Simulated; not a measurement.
Starting geometry of a relaxation: SiH4, start shape: square planar.

```xyz
5

Si     0.0000     0.0000     0.0000
H      1.3817     0.0000     0.0000
H      0.0000     1.3817     0.0000
H     -1.3817     0.0000     0.0000
H      0.0000    -1.3817     0.0000
```
Charge 0, spin multiplicity 1.

Problem. Where does a relaxation with PBE0-D3(BJ)/def2-TZVP, restricted take it?

Solution. After 4 energy evaluations the energy has fallen by 21.6 kcal/mol and the intended bonds are there, in a shape that is square planar. The end point (D4h): first-order saddle, 2538i cm⁻¹. The lowest imaginary mode moves mainly H2, H3, H4, H5. The symmetry of the start probably held the run here.
Displaced along the imaginary mode, the structure relaxes by a further 89.2 kcal/mol and now the bonds are those of the previous point, in a shape that is tetrahedral (now against before: H–Si 1.48 against 1.54 Å; sorted bond angles differing by up to 71°). The end point (Td): minimum.

Final geometry:
```xyz
5

Si     0.0000     0.0000     0.0000
H      1.2121     0.0000     0.8573
H      0.0000     1.2121    -0.8573
H     -1.2121     0.0000     0.8573
H      0.0000    -1.2121    -0.8573
```

At the first point: An imaginary wavenumber this large is unusual for a bending motion and can signal a low-lying excited state that mixes in along the mode; a stability check finds the determinant itself to be a minimum. Bonds are judged by distance (1.2 times the sum of covalent radii, 1.32 for bridging hydrogen, 1.5 where pieces are held stiffly; atoms across a flat four-ring of two O, N, S or halogen bridges, and doubly bridged s-block atoms, are not joined).
